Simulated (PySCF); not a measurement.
# One shape, several levels: H3S+ (sulfonium)

Aim: a comparison of 6 runs (M06-2X/SBKJC, UPBE0/SBKJC, wB97X-V/SBKJC, BCCD(T)/SBKJC, NEVPT2(8,7)/SBKJC, FCI/SBKJC) of H3S+ (sulfonium). The job is set up through a Python script.

The calculation is run with PySCF 2.14.0.

2 further runs of the same task are left out: 2 set aside as unsound or not needed.

### 1 The system as given

H3S+ has 4 atoms, charge +1, and is taken as a singlet. SMILES: `[SH3+]`. One bond was lengthened or shortened from a relaxed shape.

Bond lengths: S1–H2 1.356 Å, S1–H3 1.355 Å, S1–H4 1.626 Å. Angles: H2–S1–H3 93.7°, H2–S1–H4 93.7°, H3–S1–H4 93.7°.

### 2 A single-point energy at M06-2X/SBKJC (core potential) (run 1)

Input file run.py:

```python
from pyscf import gto, dft

mol = gto.Mole()
mol.atom = '''
S        0.493040      -0.292672      -0.452452
H        1.039440       0.089158       0.727848
H       -0.302730      -1.229692       0.118528
H       -0.655500       0.857920      -0.413440
'''
mol.charge = 1
mol.basis = 'sbkjc'
mol.ecp = {'S': 'sbkjc'}
mol.verbose = 3
mol.max_memory = 1860
mol.build()

calc0 = dft.RKS(mol, xc='m06-2x')
calc0.conv_tol = 1e-10
calc0.grids.level = 5
calc0.kernel()
if not calc0.converged:
    calc0 = calc0.newton().run(calc0.mo_coeff, calc0.mo_occ)

e_tot = calc0.e_tot
print(f'total energy: {e_tot:.8f} hartree')
```

The run is started by

```bash
$ OMP_NUM_THREADS=1 python run.py
```

Log:

```text
converged SCF energy = -11.4908081943885
total energy: -11.49080819 hartree
```

It took 1.3 s on 1 thread of Intel Xeon 6975P-C (Granite Rapids), shared host; peak memory 0.17 GiB.

### 3 The energy at UPBE0/SBKJC (core potential) (run 2)

Input file start.xyz:

```xyz
4

S      0.493040    -0.292672    -0.452452
H      1.039440     0.089158     0.727848
H     -0.302730    -1.229692     0.118528
H     -0.655500     0.857920    -0.413440
```

Input file run.py:

```python
from pyscf import gto, dft

system = gto.M(
    atom='start.xyz',
    spin=0,
    verbose=4,
    charge=1,
    max_memory=1860,
    ecp={'S': 'sbkjc'},
    basis='sbkjc',
)

mf = dft.UKS(system)
mf.xc = 'pbe0'
mf.conv_tol = 1e-10
mf.grids.level = 5
mf.kernel()
if not mf.converged:
    mf = mf.newton().run(mf.mo_coeff, mf.mo_occ)
for _ in range(3):
    mo, _, stable, _ = mf.stability(return_status=True)
    if stable:
        break
    mf.kernel(mf.make_rdm1(mo, mf.mo_occ))

e_final = mf.e_tot
print('E = %.10f Eh' % e_final)
```

The run is started by

```bash
$ OMP_NUM_THREADS=1 python run.py
```

Log:

```text
PySCF version 2.14.0

[INPUT] num. atoms = 4
[INPUT] num. electrons = 8
[INPUT] charge = 1
[INPUT] spin (= nelec alpha-beta = 2S) = 0
[INPUT] symmetry False subgroup None
[INPUT] Mole.unit = angstrom
[INPUT] Symbol           X                Y                Z      unit          X                Y                Z       unit  Magmom
[INPUT]  1 S      0.493040000000  -0.292672000000  -0.452452000000 AA    0.931710568456  -0.553069924329  -0.855010364512 Bohr   0.0
[INPUT]  2 H      1.039440000000   0.089158000000   0.727848000000 AA    1.964256922918   0.168484201814   1.375433380312 Bohr   0.0
[INPUT]  3 H     -0.302730000000  -1.229692000000   0.118528000000 AA   -0.572076789690  -2.323781097569   0.223985458092 Bohr   0.0
[INPUT]  4 H     -0.655500000000   0.857920000000  -0.413440000000 AA   -1.238715474652   1.621233836787  -0.781288368940 Bohr   0.0

nuclear repulsion = 7.38951261536729
number of shells = 10
number of NR pGTOs = 25
number of NR cGTOs = 14
basis = sbkjc
ecp = {'S': 'sbkjc'}

[... 74 lines left out ...]
converged SCF energy = -11.5381207707376  <S^2> = 1.7763568e-14  2S+1 = 1
[... 2 lines left out ...]
E = -11.5381207707 Eh
```

Wall time 3.3 s (1 thread of Intel Xeon 6975P-C (Granite Rapids), shared host); peak memory 0.32 GiB.

Runs 3 to 5 aren't shown in full; the table further down has their settings and results.

### 4 A single-point energy at FCI/SBKJC (core potential) (run 6)

Input file job.py:

```python
from pyscf import gto, scf, mcscf
from pyscf import fci

system = gto.M(
    atom='''
S        0.493040      -0.292672      -0.452452
H        1.039440       0.089158       0.727848
H       -0.302730      -1.229692       0.118528
H       -0.655500       0.857920      -0.413440
''',
    charge=1,
    verbose=3,
    max_memory=1860,
    basis='sbkjc',
    ecp={'S': 'sbkjc'},
    spin=0,
)

calc0 = scf.RHF(system)
calc0.conv_tol = 1e-10
calc0.kernel()
if not calc0.converged:
    calc0 = calc0.newton().run(calc0.mo_coeff, calc0.mo_occ)

cas = mcscf.CASCI(calc0, calc0.mo_coeff.shape[-1] - 0, (system.nelec[0] - 0, system.nelec[1] - 0))  # full CI above the frozen core
cas.fcisolver = fci.direct_spin0.FCI(system)  # even spin states alone
cas.kernel()
print('<S^2> = %.4f' % cas.fcisolver.spin_square(cas.ci, cas.ncas, cas.nelecas)[0])
e_final = cas.e_tot
print('Final energy', e_final)
```

The run is started by

```bash
$ OMP_NUM_THREADS=1 python job.py
```

Log:

```text
converged SCF energy = -11.277261023748
CASCI E = -11.3620202348564  E(CI) = -18.7515328502237  S^2 = 0.0000000
<S^2> = 0.0000
Final energy -11.362020234856432
```

It took 5.1 s on 1 thread of Intel Xeon 6975P-C (Granite Rapids), shared host; peak memory 0.32 GiB.

### 5 The series

```
run                               level  follow instability  nlc grid  energy (Eh)  HOMO energy (eV)  LUMO energy (eV)  HOMO–LUMO gap (eV)  wall time
  1       M06-2X/SBKJC (core potential)                   –         –   -11.490808            -18.78             -7.36               11.42      1.3 s
  2        UPBE0/SBKJC (core potential)                 yes         –   -11.538121            -17.70             -8.35                9.35      3.3 s
  3      wB97X-V/SBKJC (core potential)                   –         1   -11.527473            -20.12             -6.04               14.09      6.3 s
  4      BCCD(T)/SBKJC (core potential)                   –         –   -11.361854                 –                 –                   –     0.62 s
  5  NEVPT2(8,7)/SBKJC (core potential)                   –         –   -11.358413            -20.86             -4.54               16.32     0.74 s
  6          FCI/SBKJC (core potential)                   –         –   -11.362020            -20.86             -4.54               16.32      5.1 s
```

### 6 Outcome

| quantity | value |
| --- | --- |
| run 6: total energy | -11.36202 Eh |
| run 6: HOMO energy (Hartree–Fock orbitals) | -20.86 eV |
| run 6: LUMO energy (Hartree–Fock orbitals) | -4.54 eV |
| run 6: HOMO–LUMO gap (Hartree–Fock orbitals) | 16.32 eV |
| run 6: correlation energy | -84.8 mEh |

In words: Against full CI in this basis: BCCD(T) +0.2 mEh; NEVPT2(8,7) +3.6 mEh. Over runs 1, 2, 3 the HOMO–LUMO gap runs from 9.35 eV (UPBE0/SBKJC) to 14.09 eV (wB97X-V/SBKJC). Totals of different functionals can't be ranked against each other. All runs together took 17 s, the longest 6.3 s.
